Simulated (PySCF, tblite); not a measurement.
# C3H6O: deprotonation, part 2 of 4

tblite 0.8.0 and PySCF 2.14.0. Atoms count from 0. Earlier steps stand in the parts before.

## Step 13: Single point (C₃H₆O): wB97X-D3(BJ)/ma-def2-TZVP in acetonitrile

Geometry: PBE0-D3(BJ)/ma-def2-SVP.

Job settings and geometry (Å):

```
{"job": {"kind": "sp", "xc": "wB97X", "basis": "ma-def2-TZVP", "d3": "d3bj", "grid": 2, "solvent": "acetonitrile"}, "charge": 0, "multiplicity": 1}
C      1.339318    -0.469921     0.352258
C      0.712429     0.711692     0.423983
O     -0.543315     1.004702     0.051938
C     -1.321678    -0.032298    -0.483897
H      0.876782    -1.377969    -0.036879
H      2.370209    -0.535903     0.701257
H      1.208020     1.602733     0.820973
H     -2.301507     0.396578    -0.727415
H     -0.864224    -0.442036    -1.401650
H     -1.452621    -0.851395     0.245032
```

Log:

```text
final grid: 77064 points
cycle   1  E = -193.2698776128  dE = -3.978e-04  |g| = 1.187e-02  |ddm| = 1.190e-01
cycle   2  E = -193.2699113167  dE = -3.370e-05  |g| = 1.045e-02  |ddm| = 3.469e-02
cycle   3  E = -193.2699304046  dE = -1.909e-05  |g| = 2.142e-03  |ddm| = 7.411e-03
cycle   4  E = -193.2699326148  dE = -2.210e-06  |g| = 9.624e-04  |ddm| = 7.339e-03
cycle   5  E = -193.2699329570  dE = -3.421e-07  |g| = 1.413e-04  |ddm| = 2.332e-03
cycle   6  E = -193.2699329702  dE = -1.322e-08  |g| = 4.205e-05  |ddm| = 3.379e-04
cycle   7  E = -193.2699329716  dE = -1.385e-09  |g| = 2.187e-05  |ddm| = 1.270e-04
converged SCF energy = -193.2699329716
```

Wall time 5.3 s (1 thread of Arm Neoverse V1, shared host); peak memory 0.66 GiB.

## Step 14: Single point (C₃H₅O−, C=CO[CH2-], multiplicity 1): wB97X-D3(BJ)/ma-def2-TZVP in acetonitrile

Geometry: PBE0-D3(BJ)/ma-def2-SVP.

Job settings and geometry (Å):

```
{"job": {"kind": "sp", "xc": "wB97X", "basis": "ma-def2-TZVP", "d3": "d3bj", "grid": 2, "solvent": "acetonitrile"}, "charge": -1, "multiplicity": 1}
C      1.346923    -0.510347     0.395042
C      0.760711     0.708475     0.317407
O     -0.452054     1.042643    -0.061683
C     -1.442134     0.021718    -0.499815
H      0.812429    -1.421473     0.121911
H      2.381786    -0.577084     0.739330
H      1.347381     1.598312     0.605291
H     -0.923642    -0.540738    -1.316803
H     -1.490377    -0.706183     0.348998
```

Log:

```text
final grid: 71696 points
cycle   1  E = -192.7002875795  dE = -4.347e-03  |g| = 4.387e-02  |ddm| = 1.452e+00
cycle   2  E = -192.7008157372  dE = -5.282e-04  |g| = 3.776e-02  |ddm| = 3.235e-01
cycle   3  E = -192.7011367807  dE = -3.210e-04  |g| = 9.201e-03  |ddm| = 8.290e-02
cycle   4  E = -192.7011842436  dE = -4.746e-05  |g| = 4.963e-03  |ddm| = 8.906e-02
cycle   5  E = -192.7011973333  dE = -1.309e-05  |g| = 1.174e-03  |ddm| = 4.133e-02
cycle   6  E = -192.7011986961  dE = -1.363e-06  |g| = 4.493e-04  |ddm| = 7.196e-03
cycle   7  E = -192.7011989626  dE = -2.665e-07  |g| = 1.712e-04  |ddm| = 2.749e-03
cycle   8  E = -192.7011989973  dE = -3.472e-08  |g| = 3.615e-05  |ddm| = 1.272e-03
cycle   9  E = -192.7011989987  dE = -1.433e-09  |g| = 1.864e-05  |ddm| = 3.370e-04
converged SCF energy = -192.7011989987
```

It took 5.4 s on 1 thread of Arm Neoverse V1, shared host; peak memory 0.63 GiB.

## Step 15: Relaxing the molecule with GFN2-xTB

This step treats C3H5O−, `C=[C-]OC`.

Job settings and geometry (Å):

```
{"job": {"kind": "relax", "xc": "GFN2-xTB", "basis": "xTB"}, "charge": -1, "multiplicity": 1}
C      1.355600    -0.476000     0.347000
C      0.701700     0.720300     0.401000
O     -0.525900     0.997100     0.055100
C     -1.324200    -0.017700    -0.504500
H      0.873600    -1.381800    -0.025500
H      2.359200    -0.537600     0.692500
H     -2.301100     0.402400    -0.738400
H     -0.852800    -0.433000    -1.396600
H     -1.443600    -0.858200     0.243800
```

Log:

```text
step      E/eV     max force
  0    -356.05827    5.012
  1    -356.35166    2.813
  2    -356.43622    0.658
  3    -356.45186    0.357
  4    -356.46128    0.239
  5    -356.46482    0.229
  6    -356.46704    0.152
  7    -356.46789    0.109
  8    -356.46853    0.098
  9    -356.46917    0.089
 10    -356.46977    0.071
 11    -356.47017    0.067
 12    -356.47039    0.044
 13    -356.47051    0.035
 14    -356.47060    0.040
 15    -356.47070    0.037
 16    -356.47078    0.031
 17    -356.47084    0.020
 18    -356.47088    0.017
 19    -356.47091    0.018
 20    -356.47095    0.018
 21    -356.47099    0.019
 22    -356.47103    0.018
 23    -356.47106    0.017
 24    -356.47108    0.014
 25    -356.47110    0.015
 26    -356.47111    0.010
```

The steps of the relaxation:

| step | energy from step 0 (eV) | largest force (eV/Å) |
| --- | --- | --- |
| 0 | 0.0000 | 5.0120 |
| 1 | -0.2934 | 2.8130 |
| 2 | -0.3779 | 0.6580 |
| 3 | -0.3936 | 0.3567 |
| 4 | -0.4030 | 0.2393 |
| 5 | -0.4065 | 0.2289 |
| 6 | -0.4088 | 0.1524 |
| 7 | -0.4096 | 0.1092 |
| 8 | -0.4103 | 0.0983 |
| 9 | -0.4109 | 0.0894 |
| 10 | -0.4115 | 0.0707 |
| 11 | -0.4119 | 0.0674 |
| 12 | -0.4121 | 0.0439 |
| 13 | -0.4122 | 0.0348 |
| 14 | -0.4123 | 0.0395 |
| 15 | -0.4124 | 0.0366 |
| 16 | -0.4125 | 0.0314 |
| 17 | -0.4126 | 0.0196 |
| 18 | -0.4126 | 0.0171 |
| 19 | -0.4126 | 0.0184 |
| 20 | -0.4127 | 0.0181 |
| 21 | -0.4127 | 0.0190 |
| 22 | -0.4128 | 0.0180 |
| 23 | -0.4128 | 0.0172 |
| 24 | -0.4128 | 0.0142 |
| 25 | -0.4128 | 0.0146 |
| 26 | -0.4128 | 0.0102 |

Close pairs (by a distance rule), those that changed most:

| bond | before (Å) | after (Å) | change (Å) |
| --- | --- | --- | --- |
| C1–O2 | 1.305 | 1.449 | +0.144 |
| C0–H5 | 1.063 | 1.094 | +0.031 |
| C3–H8 | 1.132 | 1.104 | -0.028 |
| C0–C1 | 1.364 | 1.339 | -0.025 |
| C0–H4 | 1.092 | 1.116 | +0.024 |
| O2–C3 | 1.407 | 1.388 | -0.019 |
| C3–H7 | 1.091 | 1.104 | +0.013 |
| C3–H6 | 1.089 | 1.101 | +0.012 |

The final coordinates are the input of the step that follows.

## Step 16: Infrared spectrum with GFN2-xTB

Job settings and geometry (Å):

```
{"job": {"kind": "ir", "xc": "GFN2-xTB", "basis": "xTB"}, "charge": -1, "multiplicity": 1}
C      1.315854    -0.436941     0.347893
C      0.807517     0.795962     0.467798
O     -0.558899     1.009098     0.035678
C     -1.312867    -0.031071    -0.489272
H      0.860162    -1.377588    -0.042192
H      2.347729    -0.595636     0.675154
H     -2.306197     0.367008    -0.746705
H     -0.863048    -0.456837    -1.403222
H     -1.447733    -0.858556     0.229135
```

Log:

```text
mode    cm-1     km/mol
  1     183.7      0.44
  2     259.7      0.05
  3     313.3      2.77
  4     529.8      5.27
  5     722.2      6.62
  6     748.5    162.79
  7     780.1     11.07
  8     946.1     21.98
  9    1047.1     15.96
 10    1121.1      4.75
 11    1155.8      4.89
 12    1388.7     37.35
 13    1437.7    101.84
 14    1492.4      6.40
 15    1521.7      2.52
 16    1568.5     27.07
 17    2561.1    478.22
 18    2776.7    165.06
 19    2814.6    138.16
 20    2860.8    246.65
 21    2895.5    274.68
ZPE 174.208  H(298)-E 189.627  G(298)-E 103.741 kJ/mol  S 288.06 J/(mol K)
```

The strongest bands and the atoms that carry them (share of the mass-weighted mode):

| cm⁻¹ | km/mol | atoms |
| --- | --- | --- |
| 748 | 162.8 | O2 41 %, C1 40 % |
| 1389 | 37.4 | H6 31 %, H7 26 %, H8 25 % |
| 1438 | 101.8 | H4 34 %, H5 28 %, C1 26 % |
| 2561 | 478.2 | H4 93 % |
| 2777 | 165.1 | H8 47 %, H7 45 % |
| 2815 | 138.2 | H7 38 %, H8 37 %, H6 19 % |
| 2861 | 246.7 | H6 74 %, H7 11 %, H8 11 % |
| 2896 | 274.7 | H5 91 % |

## Step 17: Relaxing the molecule at PBE0-D3(BJ)/ma-def2-SVP

This step treats C3H5O−, `C=[C-]OC`.

Settings changed since step 16:

```diff
@@ -1,2 +1,2 @@
-{"job": {"kind": "ir", "xc": "GFN2-xTB", "basis": "xTB"}, "charge": -1, "multiplicity": 1}
+{"job": {"xc": "PBE0", "basis": "ma-def2-SVP", "d3": "d3bj", "grid": 1, "kind": "geom"}, "charge": -1, "multiplicity": 1}
 C      1.315854    -0.436941     0.347893
```

Log:

```text
step   0  E = -192.09962926  max force = 0.029092
step   1  E = -192.10022061  max force = 0.010033
step   2  E = -192.10152219  max force = 0.002569
step   3  E = -192.10171217  max force = 0.002009
step   4  E = -192.10171655  max force = 0.000623
step   5  E = -192.10171427  max force = 0.000129
optimisation converged
```

Wall time 13 s (1 thread of Arm Neoverse V1, shared host).

Step by step:

| step | energy from step 0 (eV) | largest force component (eV/Å) |
| --- | --- | --- |
| 0 | 0.0000 | 1.4960 |
| 1 | -0.0161 | 0.5159 |
| 2 | -0.0515 | 0.1321 |
| 3 | -0.0567 | 0.1033 |
| 4 | -0.0568 | 0.0320 |
| 5 | -0.0567 | 0.0066 |

Distances of close pairs at the start and the end, largest changes first:

| bond | before (Å) | after (Å) | change (Å) |
| --- | --- | --- | --- |
| C1–O2 | 1.449 | 1.405 | -0.044 |
| C0–C1 | 1.339 | 1.367 | +0.028 |
| O2–C3 | 1.388 | 1.396 | +0.009 |
| C0–H4 | 1.116 | 1.108 | -0.008 |
| C3–H7 | 1.104 | 1.110 | +0.006 |
| C3–H8 | 1.104 | 1.110 | +0.006 |
| C3–H6 | 1.101 | 1.104 | +0.004 |
| C0–H5 | 1.094 | 1.097 | +0.003 |

The end geometry stands in the next job.

| at the end point | value |
| --- | --- |
| point group (found at 0.08 Å tolerance) | Cs |
| rotational constants (GHz, main isotopes) | 18.964, 6.685, 5.103 |

## Step 18: Harmonic vibrations (C₃H₅O−, C=[C-]OC, multiplicity 1): PBE0-D3(BJ)/ma-def2-SVP

Job settings and geometry (Å):

```
{"job": {"xc": "PBE0", "basis": "ma-def2-SVP", "d3": "d3bj", "grid": 2, "kind": "hessian"}, "charge": -1, "multiplicity": 1}
C      1.017290    -0.560639     0.805876
C      0.574037     0.732849     0.810846
O     -0.493429     1.039804    -0.049545
C     -1.059133     0.057768    -0.865333
H      0.633464    -1.405009     0.200241
H      1.850141    -0.819346     1.470748
H     -1.868448     0.532367    -1.447774
H     -0.323559    -0.380181    -1.572081
H     -1.488848    -0.782453    -0.280780
```

Log:

```text
coarse grid: 7448 points
cycle   1  E = -191.9618530886  dE =  2.933e-01  |g| = 5.895e-01  |ddm| = 3.194e+00
cycle   2  E = -191.7176337386  dE =  2.442e-01  |g| = 1.113e+00  |ddm| = 7.060e+00
cycle   3  E = -192.0606226120  dE = -3.430e-01  |g| = 1.479e-01  |ddm| = 6.204e+00
cycle   4  E = -192.0647334014  dE = -4.111e-03  |g| = 8.274e-02  |ddm| = 4.220e-01
cycle   5  E = -192.0665677873  dE = -1.834e-03  |g| = 9.883e-03  |ddm| = 1.465e-01
cycle   6  E = -192.0665939615  dE = -2.617e-05  |g| = 4.001e-03  |ddm| = 2.528e-02
cycle   7  E = -192.0665980490  dE = -4.087e-06  |g| = 1.236e-03  |ddm| = 8.856e-03
final grid: 71696 points
cycle   8  E = -192.1017188374  dE = -1.499e-05  |g| = 8.908e-03  |ddm| = 4.222e-02
cycle   9  E = -192.1016971573  dE =  2.168e-05  |g| = 1.389e-02  |ddm| = 2.681e-02
cycle  10  E = -192.1017349795  dE = -3.782e-05  |g| = 1.443e-03  |ddm| = 1.403e-02
cycle  11  E = -192.1017355316  dE = -5.521e-07  |g| = 1.785e-04  |ddm| = 2.937e-03
cycle  12  E = -192.1017355368  dE = -5.246e-09  |g| = 1.191e-04  |ddm| = 7.711e-04
cycle  13  E = -192.1017355404  dE = -3.598e-09  |g| = 2.224e-05  |ddm| = 3.061e-04
cycle  14  E = -192.1017355405  dE = -1.430e-10  |g| = 1.879e-06  |ddm| = 5.901e-05
cycle  15  E = -192.1017355405  dE = -1.592e-12  |g| = 6.961e-07  |ddm| = 1.235e-05
converged SCF energy = -192.1017355405

mode    cm-1
  1     253.6
  2     272.8
  3     361.0
  4     571.8
  5     712.1
  6     740.6
  7     855.6
  8    1038.3
  9    1071.3
 10    1143.5
 11    1188.6
 12    1335.5
 13    1425.6
 14    1438.0
 15    1472.4
 16    1533.7
 17    2958.6
 18    3010.9
 19    3018.0
 20    3080.1
 21    3163.0
ZPE 183.300  H(298)-E 198.104  G(298)-E 113.584 kJ/mol  S 283.48 J/(mol K)
```

It took 76 s on 1 thread of Arm Neoverse V1, shared host; peak memory 1.5 GiB.

Zero-point energy 183.30 kJ/mol (xTB gave 174.21).

## Step 19: Single point (C3H5O−, C=[C-]OC, multiplicity 1): wB97X-D3(BJ)/ma-def2-TZVP

Geometry: PBE0-D3(BJ)/ma-def2-SVP.

Settings changed since step 18:

```diff
@@ -1,2 +1,2 @@
-{"job": {"xc": "PBE0", "basis": "ma-def2-SVP", "d3": "d3bj", "grid": 2, "kind": "hessian"}, "charge": -1, "multiplicity": 1}
+{"job": {"kind": "sp", "xc": "wB97X", "basis": "ma-def2-TZVP", "d3": "d3bj", "grid": 2}, "charge": -1, "multiplicity": 1}
 C      1.017290    -0.560639     0.805876
```

Log:

```text
coarse grid: 7448 points
cycle   1  E = -192.5159381476  dE =  3.556e-01  |g| = 6.109e-01  |ddm| = 2.173e+00
cycle   2  E = -192.5259674313  dE = -1.003e-02  |g| = 6.861e-01  |ddm| = 2.311e+00
cycle   3  E = -192.6135668654  dE = -8.760e-02  |g| = 7.328e-02  |ddm| = 1.259e+00
cycle   4  E = -192.6147122705  dE = -1.145e-03  |g| = 3.530e-02  |ddm| = 1.511e-01
cycle   5  E = -192.6150731628  dE = -3.609e-04  |g| = 7.754e-03  |ddm| = 6.966e-02
cycle   6  E = -192.6151089512  dE = -3.579e-05  |g| = 1.996e-03  |ddm| = 5.053e-02
cycle   7  E = -192.6151138394  dE = -4.888e-06  |g| = 1.018e-03  |ddm| = 2.361e-02
final grid: 71696 points
cycle   8  E = -192.6092398982  dE = -3.301e-05  |g| = 5.705e-03  |ddm| = 4.724e-02
cycle   9  E = -192.6092387213  dE =  1.177e-06  |g| = 6.488e-03  |ddm| = 9.414e-03
cycle  10  E = -192.6092454593  dE = -6.738e-06  |g| = 4.377e-04  |ddm| = 3.407e-03
cycle  11  E = -192.6092455172  dE = -5.789e-08  |g| = 2.168e-04  |ddm| = 1.183e-03
cycle  12  E = -192.6092455344  dE = -1.722e-08  |g| = 4.388e-05  |ddm| = 8.616e-04
cycle  13  E = -192.6092455366  dE = -2.229e-09  |g| = 2.614e-05  |ddm| = 3.963e-04
converged SCF energy = -192.6092455366
```

Wall time 5.1 s (1 thread of Arm Neoverse V1, shared host); peak memory 0.6 GiB.

## Step 20: Single point (C₃H₅O−, C=[C-]OC, multiplicity 1): wB97X-D3(BJ)/ma-def2-TZVP in acetonitrile

Geometry: PBE0-D3(BJ)/ma-def2-SVP.

Settings changed since step 19:

```diff
@@ -1,2 +1,2 @@
-{"job": {"kind": "sp", "xc": "wB97X", "basis": "ma-def2-TZVP", "d3": "d3bj", "grid": 2}, "charge": -1, "multiplicity": 1}
+{"job": {"kind": "sp", "xc": "wB97X", "basis": "ma-def2-TZVP", "d3": "d3bj", "grid": 2, "solvent": "acetonitrile"}, "charge": -1, "multiplicity": 1}
 C      1.017290    -0.560639     0.805876
```

Log:

```text
final grid: 71696 points
cycle   1  E = -192.7126438261  dE = -5.002e-03  |g| = 4.805e-02  |ddm| = 7.566e-01
cycle   2  E = -192.7132825514  dE = -6.387e-04  |g| = 3.886e-02  |ddm| = 1.807e-01
cycle   3  E = -192.7136587378  dE = -3.762e-04  |g| = 8.127e-03  |ddm| = 5.641e-02
cycle   4  E = -192.7137066787  dE = -4.794e-05  |g| = 4.983e-03  |ddm| = 5.183e-02
cycle   5  E = -192.7137168549  dE = -1.018e-05  |g| = 1.295e-03  |ddm| = 1.909e-02
cycle   6  E = -192.7137179187  dE = -1.064e-06  |g| = 5.894e-04  |ddm| = 5.447e-03
cycle   7  E = -192.7137182086  dE = -2.898e-07  |g| = 1.725e-04  |ddm| = 2.980e-03
cycle   8  E = -192.7137182549  dE = -4.631e-08  |g| = 5.089e-05  |ddm| = 1.462e-03
cycle   9  E = -192.7137182571  dE = -2.208e-09  |g| = 1.907e-05  |ddm| = 3.640e-04
converged SCF energy = -192.7137182571
```

Wall time 5.7 s (1 thread of Arm Neoverse V1, shared host); peak memory 0.64 GiB.

## Step 21: Geometry optimisation with GFN2-xTB

This step treats C3H5O−, `[CH-]=COC`.

Job settings and geometry (Å):

```
{"job": {"kind": "relax", "xc": "GFN2-xTB", "basis": "xTB"}, "charge": -1, "multiplicity": 1}
C      1.355600    -0.476000     0.347000
C      0.701700     0.720300     0.401000
O     -0.525900     0.997100     0.055100
C     -1.324200    -0.017700    -0.504500
H      2.367000    -0.539700     0.712600
H      1.197000     1.601000     0.812200
H     -2.301100     0.402400    -0.738400
H     -0.852800    -0.433000    -1.396600
H     -1.443600    -0.858200     0.243800
```

Log:

```text
step      E/eV     max force
  0    -355.43715    8.068
  1    -355.89432    5.399
  2    -356.07651    1.123
  3    -356.10457    0.430
  4    -356.11548    0.205
  5    -356.11856    0.171
  6    -356.12022    0.108
  7    -356.12107    0.070
  8    -356.12187    0.102
  9    -356.12292    0.125
 10    -356.12440    0.163
 11    -356.12583    0.156
 12    -356.12687    0.096
 13    -356.12772    0.110
 14    -356.12853    0.100
 15    -356.12923    0.065
 16    -356.12974    0.062
 17    -356.13004    0.046
 18    -356.13021    0.031
 19    -356.13029    0.023
 20    -356.13032    0.010
 21    -356.13033    0.008
```

Relaxation path:

| step | energy from step 0 (eV) | largest force (eV/Å) |
| --- | --- | --- |
| 0 | 0.0000 | 8.0675 |
| 1 | -0.4572 | 5.3987 |
| 2 | -0.6394 | 1.1228 |
| 3 | -0.6674 | 0.4302 |
| 4 | -0.6783 | 0.2052 |
| 5 | -0.6814 | 0.1706 |
| 6 | -0.6831 | 0.1081 |
| 7 | -0.6839 | 0.0703 |
| 8 | -0.6847 | 0.1016 |
| 9 | -0.6858 | 0.1254 |
| 10 | -0.6873 | 0.1626 |
| 11 | -0.6887 | 0.1560 |
| 12 | -0.6897 | 0.0961 |
| 13 | -0.6906 | 0.1098 |
| 14 | -0.6914 | 0.1002 |
| 15 | -0.6921 | 0.0653 |
| 16 | -0.6926 | 0.0623 |
| 17 | -0.6929 | 0.0461 |
| 18 | -0.6931 | 0.0314 |
| 19 | -0.6931 | 0.0226 |
| 20 | -0.6932 | 0.0105 |
| 21 | -0.6932 | 0.0077 |

Close pairs (by a distance rule), those that changed most:

| bond | before (Å) | after (Å) | change (Å) |
| --- | --- | --- | --- |
| C1–O2 | 1.305 | 1.462 | +0.157 |
| C0–H4 | 1.077 | 1.137 | +0.060 |
| C0–C1 | 1.364 | 1.319 | -0.046 |
| C1–H5 | 1.091 | 1.125 | +0.034 |
| C3–H8 | 1.132 | 1.101 | -0.031 |
| O2–C3 | 1.407 | 1.381 | -0.026 |
| C3–H7 | 1.091 | 1.101 | +0.010 |
| C3–H6 | 1.089 | 1.098 | +0.009 |

The final coordinates are the input of the step that follows.

## Step 22: Harmonic vibrations with GFN2-xTB

Job settings and geometry (Å):

```
{"job": {"kind": "ir", "xc": "GFN2-xTB", "basis": "xTB"}, "charge": -1, "multiplicity": 1}
C      1.246180    -0.533035     0.301774
C      0.773090     0.690415     0.435676
O     -0.586323     1.055044     0.040258
C     -1.293078    -0.011590    -0.479092
H      2.318949    -0.556718     0.677796
H      1.185671     1.662241     0.823826
H     -2.294374     0.349883    -0.748977
H     -0.797896    -0.428482    -1.369637
H     -1.378465    -0.831618     0.250494
```

Log:

```text
mode    cm-1     km/mol
  1      58.1      0.02
  2     188.4     18.66
  3     283.7     18.46
  4     568.1      8.34
  5     672.9      1.70
  6     810.4    156.91
  7     946.2      6.27
  8    1048.4     57.69
  9    1103.7     81.75
 10    1146.6      4.37
 11    1172.3     38.70
 12    1286.4     59.60
 13    1390.7      7.12
 14    1451.8      3.48
 15    1518.0      2.78
 16    1568.2    181.79
 17    2366.1    730.38
 18    2494.9    788.74
 19    2812.0    113.40
 20    2858.7     95.86
 21    2888.1    160.64
ZPE 171.269  H(298)-E 187.459  G(298)-E 99.476 kJ/mol  S 295.10 J/(mol K)
```

Which atoms move in the most intense modes:

| cm⁻¹ | km/mol | atoms |
| --- | --- | --- |
| 810 | 156.9 | O2 35 %, C1 34 %, H4 11 % |
| 1104 | 81.8 | O2 30 %, C3 24 %, H6 12 %, H4 11 % |
| 1568 | 181.8 | C1 53 %, C0 39 % |
| 2366 | 730.4 | H5 54 %, H4 40 % |
| 2495 | 788.7 | H4 51 %, H5 40 % |
| 2812 | 113.4 | H7 46 %, H8 46 % |
| 2859 | 95.9 | H8 42 %, H7 42 %, H6 10 % |
| 2888 | 160.6 | H6 83 % |

## Step 23: Relaxing the molecule at PBE0-D3(BJ)/ma-def2-SVP

This step treats C3H5O−, `[CH-]=COC`.

Settings changed since step 22:

```diff
@@ -1,2 +1,2 @@
-{"job": {"kind": "ir", "xc": "GFN2-xTB", "basis": "xTB"}, "charge": -1, "multiplicity": 1}
+{"job": {"xc": "PBE0", "basis": "ma-def2-SVP", "d3": "d3bj", "grid": 1, "kind": "geom"}, "charge": -1, "multiplicity": 1}
 C      1.246180    -0.533035     0.301774
```

Log:

```text
step   0  E = -192.10253296  max force = 0.027848
step   1  E = -192.10414029  max force = 0.007155
step   2  E = -192.10243965  max force = 0.016856
step   3  E = -192.10394128  max force = 0.008334
step   4  E = -192.10453494  max force = 0.003513
step   5  E = -192.10494383  max force = 0.002488
step   6  E = -192.10505949  max force = 0.002216
step   7  E = -192.10512431  max force = 0.000566
step   8  E = -192.10513896  max force = 0.000465
step   9  E = -192.10515614  max force = 0.000428
step  10  E = -192.10515867  max force = 0.000141
optimisation converged
```

Wall time 23 s (1 thread of Arm Neoverse V1, shared host).

Along the way: (the energy doesn't fall at every step)

| step | energy from step 0 (eV) | largest force component (eV/Å) |
| --- | --- | --- |
| 0 | 0.0000 | 1.4320 |
| 1 | -0.0437 | 0.3679 |
| 2 | 0.0025 | 0.8668 |
| 3 | -0.0383 | 0.4286 |
| 4 | -0.0545 | 0.1806 |
| 5 | -0.0656 | 0.1279 |
| 6 | -0.0688 | 0.1140 |
| 7 | -0.0705 | 0.0291 |
| 8 | -0.0709 | 0.0239 |
| 9 | -0.0714 | 0.0220 |
| 10 | -0.0714 | 0.0073 |

Distances of close pairs at the start and the end, largest changes first:

| bond | before (Å) | after (Å) | change (Å) |
| --- | --- | --- | --- |
| C1–O2 | 1.462 | 1.411 | -0.050 |
| C0–H4 | 1.137 | 1.111 | -0.026 |
| C0–C1 | 1.319 | 1.338 | +0.019 |
| C1–H5 | 1.125 | 1.109 | -0.015 |
| O2–C3 | 1.381 | 1.390 | +0.009 |
| C3–H6 | 1.098 | 1.105 | +0.007 |
| C3–H8 | 1.101 | 1.107 | +0.006 |
| C3–H7 | 1.101 | 1.107 | +0.006 |

The end geometry stands in the next job.

| at the end point | value |
| --- | --- |
| point group (found at 0.08 Å tolerance) | Cs |
| rotational constants (GHz, main isotopes) | 19.752, 6.533, 5.063 |

(Continued in part 3 of 4.)
